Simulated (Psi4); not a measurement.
**MP2/def2-TZVPP run of H2CO (formaldehyde)**

Aim: the energy change on altering one bond length of H2CO (formaldehyde) at MP2/def2-TZVPP, from 2 runs. 

The results are computed with Psi4 1.11.

1 further run of the same task is left out (set aside as unsound or not needed).

## 1. The structure to begin with

H2CO: 4 atoms, total charge 0, spin state singlet. SMILES: `C=O`. Geometry: relaxed at PBE0-D4/def2-TZVP.

Bond lengths: C1–O2 1.195 Å, C1–H3 1.109 Å, C1–H4 1.109 Å. Angles: O2–C1–H3 122.0°, O2–C1–H4 122.0°, H3–C1–H4 116.0°.

## 2. The energy at MP2/def2-TZVPP

input.in reads:

```
memory 1600 MB

molecule molecule1 {
  0 1
  C
  O 1 r2
  H 1 r3 2 a3
  H 1 r4 3 a4 2 d4

  r2 = 1.195366
  r3 = 1.108684
  a3 = 122.0273
  r4 = 1.108774
  a4 = 115.9503
  d4 = 179.9965
  symmetry c1
}

set {
  puream true
  e_convergence 1e-09
  d_convergence 1e-08
  scf_type pk
  num_frozen_docc 2
  mp2_type conv
}

result = energy("mp2/def2-TZVPP")
```

Command:

```sh
$ psi4 input.in input.out -n 1
```

input.out:

```text
[...]
  Running in c1 symmetry.
[...]
  Nuclear repulsion =   31.458071317381854
[...]
  Multiplicity = 1
[...]
  Nalpha       = 8
  Nbeta        = 8
[...]
    Number of basis functions: 90
[...]
   @RHF iter   1:  -113.85487996230847   -6.96215e-01   4.30152e-03 ADIIS/DIIS
[...]
   @RHF iter  11:  -113.91766401727932   -1.08002e-12   1.38725e-09 DIIS
[...]
    Orbital Energies [Eh]
    ---------------------
    Doubly Occupied:
       1A    -20.574914     2A    -11.339933     3A     -1.412145
       4A     -0.866386     5A     -0.694569     6A     -0.654724
       7A     -0.541381     8A     -0.440912
[...]
  @RHF Final Energy:  -113.91766401727932
   => Energetics <=
    Nuclear Repulsion Energy =             31.4580713173818545
    One-Electron Energy =                -217.7015427341367513
    Two-Electron Energy =                  72.3258073994755648
    Total Energy =                       -113.9176640172793213
[...]
 Multipole Moments:
 ------------------------------------------------------------------------------------
     Multipole            Electronic (a.u.)      Nuclear  (a.u.)        Total (a.u.)
 ------------------------------------------------------------------------------------
 L = 1.  Multiply by 2.5417464519 to convert [e a0] to [Debye]
 Dipole X            :          0.0000434           -0.0000532           -0.0000098
 Dipole Y            :          0.0001469           -0.0001107            0.0000363
 Dipole Z            :          1.1341258           -2.2199749           -1.0858490
 Magnitude           :                                                    1.0858490
[...]
	SCS-MP2 Total Energy (a.u.)        :  -114.30766134431479
	SOS-MP2 Total Energy (a.u.)        :  -114.27632381140461
	SCSN-MP2 Total Energy (a.u.)       :  -114.08312619104507
[...]
	SOS-PI-MP2 Total Energy (a.u.)     :  -114.33610044375882
[...]
	MP2 Total Energy (a.u.)            :  -114.31055977778092
[...]
```

Run time: 6 s. Hardware: 1 thread of Intel Xeon Platinum 8259CL at 2.50GHz (Skylake/Cascade Lake), shared host; peak memory 0.46 GiB.

## 3. The distorted shape

ch2o.xyz reads:

```xyz
4
CH2O
C      0.159805    -0.170776     0.232868
O      0.854605     0.375824     1.037468
H     -0.544800     0.559700    -0.790500
H      0.018305    -1.270476     0.228668
```

job.py reads:

```python
import psi4

psi4.set_memory(1600000000)
psi4.set_num_threads(1)
psi4.set_output_file('run.log', False)

with open('ch2o.xyz') as f:
    atoms = ''.join(f.readlines()[2:])
molecule = psi4.geometry('0 1\n' + atoms + 'symmetry c1')

options = {'basis': 'def2-TZVPP', 'reference': 'rhf', 'puream': True, 'e_convergence': 1e-09, 'd_convergence': 1e-08, 'scf_type': 'pk', 'num_frozen_docc': 2, 'mp2_type': 'conv'}
psi4.set_options(options)

E = psi4.energy("mp2", molecule=molecule)
print('E =', round(E, 9))
```

Command:

```sh
$ python job.py
```

run.log:

```text
[...]
  Running in c1 symmetry.
[...]
  Nuclear repulsion =   30.492683577380063
[...]
  Multiplicity = 1
[...]
  Nalpha       = 8
  Nbeta        = 8
[...]
    Number of basis functions: 90
[...]
   @RHF iter   1:  -113.80595362964014   -7.84628e-01   4.50105e-03 DIIS/ADIIS
[...]
   @RHF iter  11:  -113.87522801423577   -3.21165e-12   2.74819e-09 DIIS
[...]
    Orbital Energies [Eh]
    ---------------------
    Doubly Occupied:
       1A    -20.589806     2A    -11.375604     3A     -1.423458
       4A     -0.842079     5A     -0.678367     6A     -0.636511
       7A     -0.553194     8A     -0.422120
[...]
  @RHF Final Energy:  -113.87522801423577
   => Energetics <=
    Nuclear Repulsion Energy =             30.4926835773800633
    One-Electron Energy =                -215.6935469354677934
    Two-Electron Energy =                  71.3256353438519568
    Total Energy =                       -113.8752280142357733
[...]
 Multipole Moments:
 ------------------------------------------------------------------------------------
     Multipole            Electronic (a.u.)      Nuclear  (a.u.)        Total (a.u.)
 ------------------------------------------------------------------------------------
 L = 1.  Multiply by 2.5417464519 to convert [e a0] to [Debye]
 Dipole X            :          0.9053530           -1.4325391           -0.5271861
 Dipole Y            :          0.2779506           -0.8678181           -0.5898675
 Dipole Z            :          1.1184747           -1.7006766           -0.5822018
 Magnitude           :                                                    0.9822565
[...]
	SCS-MP2 Total Energy (a.u.)        :  -114.27191613242941
	SOS-MP2 Total Energy (a.u.)        :  -114.24007470444035
	SCSN-MP2 Total Energy (a.u.)       :  -114.04335075401806
[...]
	SOS-PI-MP2 Total Energy (a.u.)     :  -114.30088248614111
[...]
	MP2 Total Energy (a.u.)            :  -114.27479120670681
[...]
```

The script printed:

```text
E = -114.274791207
```

Wall time 6.9 s (1 thread of Intel Xeon Platinum 8259CL at 2.50GHz (Skylake/Cascade Lake), shared host); peak memory 0.46 GiB.

## 4. Summary of results

Level: MP2/def2-TZVPP, 2 core orbitals frozen.

| quantity | value |
| --- | --- |
| first shape: total energy | -114.31056 Eh |
| first shape: HOMO energy (Hartree–Fock orbitals) | -12.00 eV |
| first shape: LUMO energy (Hartree–Fock orbitals) | 3.04 eV |
| first shape: HOMO–LUMO gap (Hartree–Fock orbitals) | 15.04 eV |
| first shape: correlation energy (2 core orbitals frozen) | -392.9 mEh |
| distorted shape: total energy | -114.27479 Eh |
| distorted shape: HOMO energy (Hartree–Fock orbitals) | -11.49 eV |
| distorted shape: LUMO energy (Hartree–Fock orbitals) | 2.95 eV |
| distorted shape: HOMO–LUMO gap (Hartree–Fock orbitals) | 14.43 eV |
| distorted shape: correlation energy (2 core orbitals frozen) | -399.6 mEh |
| energy change with the C1–H3 bond stretched from 1.109 to 1.441 Å | 0.973 eV |

**Reading.** With the C1–H3 bond stretched from 1.109 to 1.441 Å the energy rises by 0.97 eV (93.9 kJ/mol). The first shape isn't relaxed at this level, so the change isn't measured from a minimum.
